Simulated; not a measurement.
Molecular dynamics of F₂H₂Si

Input:

```yaml
crystal:
  periodic: [false, false, false]
  atoms:
    - { symbol: Si, position_ang: [0.012753, -0.021595, -0.017334] }
    - { symbol: F, position_ang: [-6.8e-05, 0.000301, 1.591591] }
    - { symbol: H, position_ang: [1.414643, 0.035151, -0.478014] }
    - { symbol: F, position_ang: [-0.749856, 1.299385, -0.529889] }
    - { symbol: H, position_ang: [-0.737272, -1.207242, -0.478254] }
basis:
  gaussian: { orbitals: def2-SVP }
hamiltonian:
  xc: r2scanh
  dispersion: d4
md:
  timestep: 1.0
  n_steps: 150
  ensemble: nvt_nose_hoover
  temperature: 1000.0
  initial_velocities: maxwell_boltzmann
  seed: 244842
  nose_hoover: { tau: 100.0, chain_length: 3 }
```

Launched with:

```bash
$ dft run input.yaml --threads 1 --pin off --max-ram 2048MiB --backend cpu --events-out ev --progress --plain --runs-dir out
```

It starts from a relaxed structure.

Output, in part (step lines, the closing report, with atoms numbered from 0):

```
md step     0: t =     0.00 fs  T =  1000.0 K  F+E_penalty+E_count = -13336.72662661 eV  E_kin = 0.387780 eV  conserved = -13336.33884662 eV  (22 SCF iters)
[... lines left out ...]
Total energy: -13336.40277318 eV, -490.1037621760 hartree
Atom 0 at    -0.025971     0.001092     0.000359 Å, force     2.939888    -2.332300    -1.209208 eV/Å
Atom 1 at     0.021095    -0.006675     1.560162 Å, force    -0.614665    -0.261875     2.103853 eV/Å
Atom 2 at     1.415257     0.291049    -0.317275 Å, force    -0.284148    -0.575411    -0.258818 eV/Å
Atom 3 at    -0.718709     1.260923    -0.526737 Å, force    -2.182190     2.688273    -1.051361 eV/Å
Atom 4 at    -0.644875    -1.238827    -0.598987 Å, force     0.141115     0.481313     0.415534 eV/Å
Dipole moment:    -0.022407    -0.219689    -0.144759 e Å
```

The steps, from the saved trajectory:

| time (fs) | T (K) | potential energy less start (eV) | conserved less start (meV/atom) |
| --- | --- | --- | --- |
| 0 | 1000 | 0.000 | 0.00 |
| 5 | 478 | 0.204 | 0.42 |
| 10 | 44 | 0.374 | 0.57 |
| 15 | 461 | 0.211 | 0.24 |
| 20 | 857 | 0.060 | 0.21 |
| 25 | 541 | 0.187 | 0.38 |
| 30 | 231 | 0.309 | 0.43 |
| 35 | 603 | 0.166 | 0.27 |
| 40 | 721 | 0.127 | 0.34 |
| 45 | 419 | 0.249 | 0.38 |
| 50 | 354 | 0.277 | 0.42 |
| 55 | 563 | 0.202 | 0.44 |
| 60 | 676 | 0.165 | 0.30 |
| 65 | 505 | 0.240 | 0.32 |
| 70 | 458 | 0.265 | 0.55 |
| 75 | 846 | 0.124 | 0.27 |
| 80 | 709 | 0.191 | 0.29 |
| 85 | 290 | 0.363 | 0.53 |
| 90 | 307 | 0.362 | 0.64 |
| 95 | 896 | 0.144 | 0.27 |
| 100 | 1075 | 0.096 | 0.08 |
| 105 | 209 | 0.450 | 0.84 |
| 110 | 556 | 0.320 | 0.42 |
| 115 | 1310 | 0.049 | 0.07 |
| 120 | 813 | 0.272 | 0.64 |
| 125 | 219 | 0.515 | 0.75 |
| 130 | 406 | 0.447 | 0.57 |
| 135 | 1192 | 0.161 | 0.44 |
| 140 | 1193 | 0.193 | 0.43 |
| 145 | 529 | 0.471 | 0.79 |
| 150 | 942 | 0.324 | 0.43 |

All steps were run. The conserved energy stayed within 0.92 meV per atom of its start (net change 0.43 meV per atom), so the integration is sound. The mean temperature of the second half is 29 % below the set value. A run of 0.15 ps of so small a system gives no equilibrium averages.

The same pairs are bonded in the first frame and the last. Pairs count as bonded within 1.25 times the sum of covalent radii (0.12 Å more for H–H).

Last frame:

```xyz
5
Properties=species:S:1:pos:R:3
Si -0.026 0.001 0.000
F 0.021 -0.007 1.560
H 1.415 0.291 -0.317
F -0.719 1.261 -0.527
H -0.645 -1.239 -0.599
```

Run time: 4.9 min on 1 thread of Arm Neoverse V1, on a shared host, peak memory 0.11 GiB.
